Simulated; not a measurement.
Gas-phase reaction in SMILES: CSC + H+ → C[SH+]C (at S, the best of the heteroatom sites tried; carbon was not tried)

Wanted: proton affinity (electronic), in kcal/mol. Positive where the reaction releases energy. Conventions: dispersion terms only where a functional's name holds one; non-relativistic; frozen cores in correlated levels; spin-orbit terms left out; LANL2DZ with its own core potentials from Na on. CBS marks a two-point X^-3 extrapolation of the correlation energy; Hartree-Fock from the larger set. [CCSD(T)-MP2]/basis is that difference in the basis named. First-principles rows: single points at B3LYP-D3(BJ) geometries.

| species | coefficient | E at B3LYP/LANL2DZ, Eh | E at wB97X-V/def2-TZVPD, Eh |
|---|---|---|---|
| CSC | +1 | -89.90732 | -477.97092 |
| H+ | +1 | 0.00000 | 0.00000 |
| C[SH+]C | -1 | -90.21126 | -478.29840 |

Coupled cluster is a level with limits of its own, used here on species with T1 under 0.025 (0.045 for open shells) and stable references: RI-MP2/CBS(cc-pV(T+d)Z,cc-pV(Q+d)Z)+[CCSD(T)-MP2]/cc-pV(T+d)Z. Value to compare with, RI-MP2/CBS(cc-pV(T+d)Z,cc-pV(Q+d)Z)+[CCSD(T)-MP2]/cc-pV(T+d)Z: 204.0 kcal/mol. 1 Eh = 627.5095 kcal/mol.

Q: Work the quantity out at each level, and compare with RI-MP2/CBS(cc-pV(T+d)Z,cc-pV(Q+d)Z)+[CCSD(T)-MP2]/cc-pV(T+d)Z.

A: 
- B3LYP/LANL2DZ: the sum of coefficient times E is 0.30394 Eh, or 190.73 kcal/mol. Result: 190.7 kcal/mol. Its difference against RI-MP2/CBS(cc-pV(T+d)Z,cc-pV(Q+d)Z)+[CCSD(T)-MP2]/cc-pV(T+d)Z is -13.3 kcal/mol.
- wB97X-V/def2-TZVPD: the sum of coefficient times E is 0.32748 Eh, or 205.50 kcal/mol. Result: 205.5 kcal/mol. Its difference against RI-MP2/CBS(cc-pV(T+d)Z,cc-pV(Q+d)Z)+[CCSD(T)-MP2]/cc-pV(T+d)Z is 1.5 kcal/mol.
